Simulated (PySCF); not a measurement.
Gas-phase reaction: CHF2 + 5 CF2 + C2H3 (vinyl) → 4 C2HF3

Computed with PySCF and rigid-rotor harmonic-oscillator thermochemistry at 1 bar. † marks an energy on the PBE0/def2-TZVP geometry and frequencies. Open shells (unrestricted): CHF2 (multiplicity 2), C2H3 (vinyl) (multiplicity 2); the rest are closed-shell singlets. CHF2: computed as isolated molecules; such fragments, hydroxides, amides, oligomers or adducts are transient or little studied in the gas. The harmonic model lacks anharmonicity and excited electronic states, which grow with temperature; levels with a mode under 35 cm⁻¹ are left out.

ΔH° and ΔS° at 298 K: M06-2X/def2-TZVP† -1108 kJ, -526 J/K; PBE/def2-TZVP† -1120 kJ, -526 J/K; PBE0/def2-QZVP† -1142 kJ, -526 J/K; LDA/def2-TZVP† -1357 kJ, -526 J/K; ωB97M-V/def2-TZVP† -1053 kJ, -526 J/K.

Q: With the heat capacities included, give log10 K (1 bar) at 800, 1200, 1600, 2000, 2500 K from M06-2X/def2-TZVP†, PBE/def2-TZVP†, PBE0/def2-QZVP†, LDA/def2-TZVP†, ωB97M-V/def2-TZVP†.

A: 
```csv
T (K),M06-2X/def2-TZVP†,PBE/def2-TZVP†,PBE0/def2-QZVP†,LDA/def2-TZVP†,ωB97M-V/def2-TZVP†
800,45.0,45.8,47.2,61.3,41.4
1200,21.2,21.7,22.7,32.0,18.8
1600,9.4,9.8,10.6,17.6,7.6
2000,2.5,2.8,3.4,9.0,1.1
2500,-2.9,-2.7,-2.2,2.3,-4.1
```
